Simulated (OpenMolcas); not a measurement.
**CH3NO (formaldoxime) at 6 levels**

Wanted: a comparison of 6 runs (HF/STO-3G, M06-2X/def2-TZVP, PBE0/def2-TZVP, SVWN5/def2-TZVP, revPBE/def2-TZVP, CCSD(T)/def2-TZVP) of CH3NO (formaldoxime). 

Program for the calculation: OpenMolcas 26.06.

## 1. The structure to begin with

CH3NO has 6 atoms, charge 0, and is taken as a singlet. SMILES: `C=NO`. The C1–H4 distance was set to 1.625 Å, away from the relaxed value. At this shape a bond of the SMILES string is far longer than usual.

Bond lengths: C1–N2 1.263 Å, N2–O3 1.378 Å, C1–H5 1.089 Å, O3–H6 0.961 Å. Angles: C1–N2–O3 112.0°, N2–C1–H5 122.7°, N2–O3–H6 103.2°. A long bond or contact: C1–H4 1.625 Å.

## 2. A single-point energy at HF/STO-3G (run 1)

File job.input:

```
&GATEWAY
 BASLIB=$CurrDir
 COORD
 6
 angstrom
 C       -0.183261       0.430958      -0.286543
 N        0.397829      -0.432502       0.428917
 O        1.550289       0.061768       1.000807
 H       -1.557810      -0.036720      -1.015390
 H        0.201549       1.441108      -0.420003
 H        1.882389      -0.685132       1.506987
 BASIS=STO-3G
 GROUP=NoSym

&SEWARD

&SCF
 THRESHOLDS=1e-10 1e-07 1e-07 1e-05
 PRORBITALS=0
```

The basis set STO-3G is read from a file made from the Basis Set Exchange's data (not shown).

Started as:

```console
export MOLCAS_MEM=1860
pymolcas job.input > job.log
```

What it wrote:

```text
--- Start Module: gateway ---
[...]
--- Stop Module: gateway /rc=_RC_ALL_IS_WELL_ ---
--- Start Module: seward ---
[...]
      Basis functions           18
--- Stop Module: seward /rc=_RC_ALL_IS_WELL_ ---
--- Start Module: scf ---
[...]
       Convergence after  13 Iterations
[...]
::    Total SCF energy                               -166.5273724310
[...]
      Total spin, S                                     0.0000000000
[...]
      Total electronic charge=   24.000000
      Total            charge=   -0.000000
[...]
      Dipole Moment (debye):
      Origin of the operator (angstrom)=    0.6374    0.0184    0.4142
                   X=  7.5687E-02               Y=  1.6411E-01               Z= -1.2976E-02           Total=  1.8119E-01
      Quadrupole Moment (debye*angstrom):
[...]
--- Stop Module: scf /rc=_RC_ALL_IS_WELL_ ---
[...]
```

Wall time 1.4 s (1 thread of Arm Neoverse V2, shared host); peak memory 0.37 GiB.

## 3. The energy at M06-2X/def2-TZVP (run 2)

File test.input:

```
* CH3NO Kohn-Sham DFT

&GATEWAY
 BASLIB=$CurrDir
 COORD
 6
 angstrom
 C       -0.183261       0.430958      -0.286543
 N        0.397829      -0.432502       0.428917
 O        1.550289       0.061768       1.000807
 H       -1.557810      -0.036720      -1.015390
 H        0.201549       1.441108      -0.420003
 H        1.882389      -0.685132       1.506987
 BASIS=def2-TZVP
 GROUP=NoSym

&SEWARD
 GRIDINPUT
 Grid=UltraFine
 End of Grid

&SCF
 KSDFT=M062X
 THRESHOLDS=1e-10 1e-07 1e-07 1e-05
 PRORBITALS=1 1
```

The basis set def2-TZVP is read from a file made from the Basis Set Exchange's data (not shown).

Started as:

```console
export MOLCAS_MEM=1860
pymolcas test.input > test.log
```

What it wrote:

```text
--- Start Module: gateway ---
[...]
--- Stop Module: gateway /rc=_RC_ALL_IS_WELL_ ---
--- Start Module: seward ---
[...]
      Basis functions          111
--- Stop Module: seward /rc=_RC_ALL_IS_WELL_ ---
[...]
--- Start Module: scf ---
[...]
       Convergence after  13 Iterations
[...]
::    Total KS-DFT energy                            -169.7288734046
[...]
      Total spin, S                                     0.0000000000
[...]
      Total electronic charge=   24.000000
      Total            charge=   -0.000000
[...]
      Dipole Moment (debye):
      Origin of the operator (angstrom)=    0.6374    0.0184    0.4142
                   X=  8.8049E-02               Y=  1.6480E-01               Z= -5.0603E-03           Total=  1.8691E-01
      Quadrupole Moment (debye*angstrom):
[...]
--- Stop Module: scf /rc=_RC_ALL_IS_WELL_ ---
[...]
```

It took 38 s on 1 thread of Arm Neoverse V2, shared host; peak memory 0.66 GiB.

## 4. A single-point energy at PBE0/def2-TZVP (run 3)

File mol.input:

```
>>> EXPORT MOLCAS_PRINT=2

&GATEWAY
 BasLib=$CurrDir
 Coord
 6
 angstrom
 C       -0.183261       0.430958      -0.286543
 N        0.397829      -0.432502       0.428917
 O        1.550289       0.061768       1.000807
 H       -1.557810      -0.036720      -1.015390
 H        0.201549       1.441108      -0.420003
 H        1.882389      -0.685132       1.506987
 Basis=def2-TZVP
 Group=NoSym

&SEWARD
 GridInput
 Grid=UltraFine
 End of Grid

&SCF
 KSDFT=PBE0
 Thresholds=1e-10 1e-07 1e-07 1e-05
 PrOrbitals=0
```

The basis set def2-TZVP is read from a file made from the Basis Set Exchange's data (not shown).

Started as:

```console
export MOLCAS_MEM=1860
pymolcas mol.input > mol.log
```

What it wrote:

```text
--- Start Module: gateway ---
[...]
--- Stop Module: gateway /rc=_RC_ALL_IS_WELL_ ---
--- Start Module: seward ---
[...]
      Basis functions          111
--- Stop Module: seward /rc=_RC_ALL_IS_WELL_ ---
[...]
--- Start Module: scf ---
[...]
       Convergence after  15 Iterations
[...]
::    Total KS-DFT energy                            -169.6124040667
[...]
      Total spin, S                                     0.0000000000
[...]
      Total electronic charge=   24.000000
      Total            charge=   -0.000000
[...]
      Dipole Moment (debye):
      Origin of the operator (angstrom)=    0.6374    0.0184    0.4142
                   X=  2.2981E-01               Y=  1.5776E-01               Z=  9.1321E-02           Total=  2.9333E-01
      Quadrupole Moment (debye*angstrom):
[...]
--- Stop Module: scf /rc=_RC_ALL_IS_WELL_ ---
[...]
```

Wall time 30 s (1 thread of Arm Neoverse V2, shared host); peak memory 0.66 GiB.

Runs 4 to 5 aren't shown in full; the table further down has their settings and results.

## 5. The energy at CCSD(T)/def2-TZVP (Cholesky decomposition) (run 6)

File job.inp:

```
>>> EXPORT MOLCAS_PRINT=2

&GATEWAY
 BASLIB=$CurrDir
 COORD
 6
 bohr
 C     -0.34631310     0.81439259    -0.54148779
 N      0.75178785    -0.81731033     0.81053566
 O      2.92962162     0.11672460     1.89125113
 H     -2.94383425    -0.06939074    -1.91880901
 H      0.38087241     2.72329944    -0.79369064
 H      3.55719967    -1.29471184     2.84779270
 BASIS=def2-TZVP
 GROUP=NoSym

&SEWARD
 HIGH

&SCF
 THRESHOLDS=1e-10 1e-07 1e-07 1e-05
 PRORBITALS=1 2

&CHCC
 FROZEN=3
 THRESHOLD=1e-08
 MAXITERATIONS=80

&CHT3
 FROZEN=3
```

The basis set def2-TZVP is read from a file made from the Basis Set Exchange's data (not shown).

Started as:

```console
export MOLCAS_MEM=1860
pymolcas job.inp > job.log
```

What it wrote:

```text
--- Start Module: gateway ---
[...]
--- Stop Module: gateway /rc=_RC_ALL_IS_WELL_ ---
[...]
      Basis functions          111
[...]
       Convergence after  14 Iterations
[...]
::    Total SCF energy                               -168.8255791406
[...]
      Total spin, S                                     0.0000000000
[...]
      Total electronic charge=   24.000000
      Total            charge=   -0.000000
[...]
      Dipole Moment (debye):
      Origin of the operator (angstrom)=    0.6374    0.0184    0.4142
                   X=  4.7320E-02               Y=  2.7180E-01               Z= -7.3050E-02           Total=  2.8539E-01
      Quadrupole Moment (debye*angstrom):
[...]
--- Start Module: chcc ---
[...]
--- Stop Module: chcc /rc=_RC_ALL_IS_WELL_ ---
[...]
--- Start Module: cht3 ---
[...]
--- Stop Module: cht3 /rc=_RC_ALL_IS_WELL_ ---
[...]
```

It took 6.6 min on 1 thread of Arm Neoverse V2, shared host; peak memory 0.26 GiB.

## 6. The series

| run | level | integration grid | integral approximation | energy (Eh) | dipole moment (D) of the reference | HOMO energy (eV) | LUMO energy (eV) | wall time |
| --- | --- | --- | --- | --- | --- | --- | --- | --- |
| 1 | HF/STO-3G | – | none | -166.527372 | 0.18 | -8.85 | 8.00 | 1.4 s |
| 2 | M06-2X/def2-TZVP | UltraFine | none | -169.728873 | 0.19 | -9.38 | 0.17 | 38 s |
| 3 | PBE0/def2-TZVP | UltraFine | none | -169.612404 | 0.29 | -7.92 | -0.78 | 30 s |
| 4 | SVWN5/def2-TZVP | UltraFine | none | -168.470139 | 0.33 | -6.68 | -1.86 | 23 s |
| 5 | revPBE/def2-TZVP | UltraFine | none | -169.768321 | 0.49 | -6.45 | -1.73 | 32 s |
| 6 | CCSD(T)/def2-TZVP (Cholesky decomposition) | – | CD high | -169.479682 | 0.29 | -11.21 | 2.70 | 6.6 min |

## 7. Outcome

```
                                          quantity          value
                               run 6: total energy  -169.47968 Eh
         run 6: dipole moment (mean-field density)         0.29 D
        run 6: HOMO energy (Hartree–Fock orbitals)      -11.21 eV
        run 6: LUMO energy (Hartree–Fock orbitals)        2.70 eV
      run 6: HOMO–LUMO gap (Hartree–Fock orbitals)       13.91 eV
run 6: correlation energy (3 core orbitals frozen)     -654.1 mEh
                             run 6: (T) correction     -28.35 mEh
```

Over runs 1, 2, 3, 4, 5 the dipole moment (its size) runs from 0.18 D (HF/STO-3G) to 0.49 D (revPBE/def2-TZVP). The two ends differ in method and basis. Over runs 1, 2, 3, 4, 5 the HOMO–LUMO gap runs from 4.72 eV (revPBE/def2-TZVP) to 16.85 eV (HF/STO-3G). Totals of different functionals can't be ranked against each other. In run 1 the basis is minimal, so the values are rough. All runs together took 8.7 min, the longest 6.6 min.
